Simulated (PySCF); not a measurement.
Species: C₅H₇F.
Structure used (PBE0-D3(BJ)/def2-SVP), in Å, numbered top down from 1:
```
atom  x, y, z in Å
C1     2.038   -0.113   -0.267
C2     0.790    0.700   -0.366
C3    -0.438    0.221   -0.222
C4    -1.303   -0.929    0.089
C5    -1.874    0.449   -0.173
F6    -2.416    1.134    0.868
H7     1.814   -1.168   -0.054
H8     2.697    0.270    0.529
H9     2.617   -0.061   -1.204
H10    0.904    1.773   -0.566
H11   -1.325   -1.268    1.132
H12   -1.480   -1.720   -0.651
H13   -2.436    0.618   -1.100
```

Level: CAM-B3LYP/def2-SVPD in PySCF, non-relativistic, on one gas-phase PBE0-D3(BJ)/def2-SVP geometry that isn't relaxed in the solvent. The solvent is an IEF-PCM continuum (cavity from Bondi-type radii × 1.2), and excitations are vertical TDDFT with non-equilibrium linear response and a frozen core. The model holds no explicit solvent molecules, cavitation or dispersion.

```csv
run,E − E(gas) (kJ/mol),HOMO (eV),HOMO–LUMO gap (eV),dipole (D),lowest singlet (eV),static polarisability (au)
gas,0.00,-8.74,9.50,2.12,6.44,62.4
P,-5.55,-8.68,9.50,2.32,6.44,69.7
Q,-13.50,-8.65,9.51,2.62,6.47,82.5
```

Q: The runs were made in cyclohexane and methanol. Which run belongs to which solvent?

A: P = cyclohexane, Q = methanol. The dielectric constants are 2.017 (cyclohexane), 32.61 (methanol), and the energy falls further as ε rises. The optical constants n² used for the excitations are 2.04, 1.77 in the same order. In this model the ground state sees the solvent through ε alone.

Q: How constant is the ratio of the lowering to (ε − 1)/(2ε + 1)?

A: 
| solvent | (ε − 1)/(2ε + 1) | E − E(gas) (kJ/mol) | ratio (kJ/mol) | polarisation term (kJ/mol) |
| --- | --- | --- | --- | --- |
| cyclohexane | 0.202 | -5.55 | -27.5 | -5.86 |
| methanol | 0.477 | -13.50 | -28.3 | -15.40 |

The ratio changes by +2.9 % in size from cyclohexane to methanol. The polarisation term is half the interaction of the solute with the induced surface charges.

The run took 18 s of wall time on an x86-64 server with one thread, shared host. This is the whole response run at CAM-B3LYP/def2-SVPD in methanol, SCF included.
